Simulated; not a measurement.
**bcc Ta: surface energy of the (110) face by level of theory**

No measured value is used here.

```tsv
level (code)	value (J/m²)
LDA	[?]
PBE	2.37
PBEsol	2.60
r²SCAN	2.58
HSE06	2.63
```

Q: Some entries are withheld; supply them.

A: 
- LDA, value (J/m²): 2.67

Density-functional levels without +SOC have no spin–orbit coupling. Computed faces are unreconstructed. HSE06: exact exchange on metals is sensitive to the k mesh and can open a false gap. Values are at the level's own relaxed cell; HSE06 at the r²SCAN cell. The program's density-functional and Hartree–Fock values are scalar-relativistic unless marked +SOC, with PAW data made under PBE.
